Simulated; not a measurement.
We consider fcc Ir, described by PBEsol (plane waves, PAW).

Numerical settings: plane-wave cutoff 520 eV, 20×20×20 k mesh, Fermi–Dirac smearing 0.1 eV, perturbation theory, no spin polarisation, scalar-relativistic PAW data made under PBE.

Computed at the level's own relaxed cell.

Harmonic phonon frequencies (cm⁻¹; i marks an imaginary mode):

```csv
q point,frequencies
X,…
L,…
W,162 167 167
```

Fill in the missing entries.


- X, frequencies: 147 147 194
- L, frequencies: 116 116 202

No imaginary mode appears at these points.

The program is a quantum-chemistry and plane-wave code.
